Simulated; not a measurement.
**BH2ClO (SMILES OBCl): levels of theory compared**

Wanted: a comparison of 6 runs (HF/STO-3G, B2PLYP/STO-3G, UB3LYP/STO-3G, UPBE/STO-3G, UPBE0/STO-3G, RPA@PBE/STO-3G) of BH2ClO. 

The calculation is run with an electronic-structure code.

65 further runs of the same task are left out: 4 that didn't finish, 61 set aside as unsound or not needed.

### 1 The system as given

The species is BH2ClO (5 atoms), meant as a singlet with charge 0. As SMILES, `OBCl`. The Cl3–B2 distance was set to 2.649 Å, away from the relaxed value. At this shape a bond of the SMILES string is far longer than usual.

Bond lengths: O1–B2 1.340 Å, O1–H4 0.963 Å, B2–H5 1.189 Å. Angles: O1–B2–H5 119.8°, B2–O1–H4 113.9°. A long bond or contact: B2–Cl3 2.649 Å.

### 2 The energy at HF/STO-3G (run 1)

File in.yaml:

```yaml
crystal:
  periodic: [false, false, false]
  atoms:
    - {symbol: O, position_ang: [-1.068105, -1.435218, 0.263706]}
    - {symbol: B, position_ang: [0.174195, -0.953818, 0.404506]}
    - {symbol: Cl, position_ang: [0.788600, 1.496000, -0.395300]}
    - {symbol: H, position_ang: [-1.682505, -0.815418, -0.143094]}
    - {symbol: H, position_ang: [1.018495, -1.631718, 0.895206]}
basis:
  gaussian:
    orbitals: STO-3G
accuracy: high
hamiltonian:
  xc: hf
```

Started as:

```console
dft run in.yaml --threads 1 --pin off --max-ram 2610MiB --events-out events.jsonl --progress --plain --runs-dir runs
```

Log:

```text
Warning: RAYON_NUM_THREADS=1 ignored (pool sized by the plan → 1); use --threads N
Functional definition: HF
  name "HF"
  exchange = exact_x
  correlation = 0
355 factors; integrals over basis functions are off by at most 3.1e-8 eV
mean field evaluation 1: about -15069.3408 eV, gradient 2.1e1 eV
mean field evaluation 2: about -15069.3793 eV, gradient 2.1e1 eV
mean field evaluation 4: about -15072.4405 eV, gradient 2.3e0 eV
mean field evaluation 8: about -15072.4693 eV, gradient 6.6e-2 eV
mean field -15072.46930099 eV, -553.9030303247 hartree, gradient 1.5e-8 eV, S^2 0.000000; 0 other end points of the search recorded, 0 dependent functions left out
reference -15072.46930099 eV, -553.9030303247 hartree; 16, 16 occupied and 5, 5 virtual orbitals, 355 factors
Total energy: -15072.46930099 eV, -553.9030303247 hartree
```

Wall time 0.12 s (1 thread of Arm Neoverse V1, shared host).

### 3 The energy at B2PLYP/STO-3G (run 2)

File run.yaml:

```yaml
crystal:
  periodic: [false, false, false]
  atoms:
    - {symbol: O, position_ang: [-1.068105, -1.435218, 0.263706]}
    - {symbol: B, position_ang: [0.174195, -0.953818, 0.404506]}
    - {symbol: Cl, position_ang: [0.788600, 1.496000, -0.395300]}
    - {symbol: H, position_ang: [-1.682505, -0.815418, -0.143094]}
    - {symbol: H, position_ang: [1.018495, -1.631718, 0.895206]}
basis:
  gaussian: {orbitals: STO-3G}
magnetization: {spin_polarized: false}
hamiltonian: {xc: {name: B2PLYP}}
correlation: {frozen_orbitals: {B: 1, Cl: 5, H: 0, O: 1}}
accuracy: high
```

Started as:

```console
dft run run.yaml --threads 1 --pin off --max-ram 2610MiB --events-out events.jsonl --progress --plain --runs-dir runs
```

Log:

```text
Warning: RAYON_NUM_THREADS=1 ignored (pool sized by the plan → 1); use --threads N
Functional definition: B2PLYP
  name "B2PLYP"
  parameter a = 0.53
  parameter c = 0.27
  exchange = (1 - a)*b88_x + a*exact_x
  correlation = (1 - c)*lyp_c + c*(mp2_os + mp2_ss)
355 factors; integrals over basis functions are off by at most 3.1e-8 eV
mean field evaluation 1: about -15091.6311 eV, gradient 1.9e1 eV
mean field evaluation 2: about -15091.6296 eV, gradient 1.9e1 eV
mean field evaluation 4: about -15094.6640 eV, gradient 2.7e0 eV
mean field evaluation 8: about -15094.6848 eV, gradient 1.3e-1 eV
mean field evaluation 16: about -15094.6849 eV, gradient 6.2e-6 eV
mean field -15094.68492290 eV, -554.7194393717 hartree, gradient 9.4e-8 eV, S^2 0.000000; 0 other end points of the search recorded, 0 dependent functions left out; unrestricted orbitals would lower it
7 core orbitals not correlated: weight in the atoms' cores, before any rotation towards them, 1.000 or more for the frozen orbitals, at most 0.000 for the correlated occupied ones
reference -15094.68494088 eV, -554.7194400325 hartree; 9, 9 occupied and 5, 5 virtual orbitals, 355 factors
second order -4.19668320 eV of doubles, -0.00000000 eV of singles
Total energy: -15095.81804535 eV, -554.7610808535 hartree
```

Wall time 1.6 s (1 thread of Arm Neoverse V1, shared host); peak memory 0.099 GiB.

Runs 3 to 4 aren't shown in full; the table further down has their settings and results.

### 4 The energy at UPBE0/STO-3G (run 5)

File molecule.yaml:

```yaml
crystal:
  periodic: [false, false, false]
  atoms:
    - {symbol: O, position_ang: [-1.068105, -1.435218, 0.263706]}
    - {symbol: B, position_ang: [0.174195, -0.953818, 0.404506]}
    - {symbol: Cl, position_ang: [0.788600, 1.496000, -0.395300]}
    - {symbol: H, position_ang: [-1.682505, -0.815418, -0.143094]}
    - {symbol: H, position_ang: [1.018495, -1.631718, 0.895206]}
basis:
  gaussian: {orbitals: STO-3G}
magnetization: {spin_polarized: true}
hamiltonian: {xc: {name: PBE0}}
accuracy: high
```

Started as:

```console
dft run molecule.yaml --threads 1 --pin off --max-ram 2610MiB --events-out events.jsonl --progress --plain --runs-dir runs
```

Log:

```text
Warning: RAYON_NUM_THREADS=1 ignored (pool sized by the plan → 1); use --threads N
Functional definition: PBE0
  name "PBE0"
  parameter a = 0.25
  parameter kappa = 0.804
  parameter beta = 0.06672455060314922
  exchange = (1 - a)*pbe_x(kappa = kappa, mu = beta*pi^2/3) + a*exact_x
  correlation = pbe_c(beta = beta)
355 factors; integrals over basis functions are off by at most 3.1e-8 eV
mean field evaluation 1: about -15094.8555 eV, gradient 1.2e1 eV
mean field evaluation 2: about -15031.1435 eV, gradient 7.5e1 eV
mean field evaluation 4: about -15097.5711 eV, gradient 4.1e0 eV
mean field evaluation 8: about -15097.7259 eV, gradient 1.8e-2 eV
mean field evaluation 16: about -15097.7259 eV, gradient 2.1e-7 eV
mean field -15097.72585466 eV, -554.8311915525 hartree, gradient 7.9e-9 eV, S^2 0.000000; 1 other end points of the search recorded, 0 dependent functions left out
reference -15097.72585605 eV, -554.8311916038 hartree; 16, 16 occupied and 5, 5 virtual orbitals, 355 factors
Total energy: -15097.72585605 eV, -554.8311916038 hartree
```

Wall time 1.9 s (1 thread of Arm Neoverse V1, shared host); peak memory 0.13 GiB.

### 5 A single-point energy at RPA@PBE/STO-3G (run 6)

File job.yaml:

```yaml
crystal:
  periodic: [false, false, false]
  atoms:
    - {symbol: O, position_ang: [-1.068105, -1.435218, 0.263706]}
    - {symbol: B, position_ang: [0.174195, -0.953818, 0.404506]}
    - {symbol: Cl, position_ang: [0.788600, 1.496000, -0.395300]}
    - {symbol: H, position_ang: [-1.682505, -0.815418, -0.143094]}
    - {symbol: H, position_ang: [1.018495, -1.631718, 0.895206]}
basis:
  gaussian:
    orbitals: STO-3G
hamiltonian:
  xc: {name: PBE}
correlation:
  method: rpa
  frozen_orbitals: {B: 1, Cl: 5, H: 0, O: 1}
accuracy: high
```

Started as:

```console
dft run job.yaml --threads 1 --pin off --max-ram 2610MiB --events-out events.jsonl --progress --plain --runs-dir runs
```

Log:

```text
Warning: RAYON_NUM_THREADS=1 ignored (pool sized by the plan → 1); use --threads N
Functional definition: PBE
  name "PBE"
  parameter kappa = 0.804
  parameter beta = 0.06672455060314922
  exchange = pbe_x(kappa = kappa, mu = beta*pi^2/3)
  correlation = pbe_c(beta = beta)
355 factors; integrals over basis functions are off by at most 3.1e-8 eV
mean field evaluation 1: about -15092.8386 eV, gradient 1.6e1 eV
mean field evaluation 2: about -15092.7884 eV, gradient 1.6e1 eV
mean field evaluation 4: about -15095.1053 eV, gradient 1.1e1 eV
mean field evaluation 8: about -15095.4291 eV, gradient 5.3e0 eV
mean field evaluation 16: about -15095.6282 eV, gradient 1.1e-5 eV
mean field evaluation 32: about -15074.3961 eV, gradient 1.9e1 eV
mean field -15095.62820506 eV, -554.7541043516 hartree, gradient 3.7e-9 eV, S^2 0.000000; 0 other end points of the search recorded, 0 dependent functions left out
7 core orbitals not correlated: weight in the atoms' cores, before any rotation towards them, 1.000 or more for the frozen orbitals, at most 0.000 for the correlated occupied ones
reference -15071.90981333 eV, -553.8824695324 hartree; 9, 9 occupied and 5, 5 virtual orbitals, 355 factors
Total energy: -15078.22614736 eV, -554.1145905268 hartree
```

It took 1.7 s on 1 thread of Arm Neoverse V1, shared host; peak memory 0.099 GiB.

### 6 All runs side by side

| run | level | frozen core orbitals | energy (Eh) | wall time |
| --- | --- | --- | --- | --- |
| 1 | HF/STO-3G | – | -553.903030 | 0.12 s |
| 2 | B2PLYP/STO-3G | 7 | -554.761081 | 1.6 s |
| 3 | UB3LYP/STO-3G | – | -555.070892 | 2 s |
| 4 | UPBE/STO-3G | – | -554.754104 | 1.8 s |
| 5 | UPBE0/STO-3G | – | -554.831192 | 1.9 s |
| 6 | RPA@PBE/STO-3G | 7 | -554.114591 | 1.7 s |

### 7 Summary of results

| quantity | value |
| --- | --- |
| run 6: total energy | -554.11459 Eh |
| run 6: RPA correlation energy (valence) | -232.1 mEh |

In words: Totals of different functionals can't be ranked against each other. In run 2 the log says that unrestricted orbitals would lower the reference, so the values rest on an unstable closed-shell determinant (other closed-shell runs at this shape may share the fault). In runs 1, 2, 3, 4, 5, 6 the basis is minimal, so the values are rough. All runs together took 9.1 s, the longest 2 s.
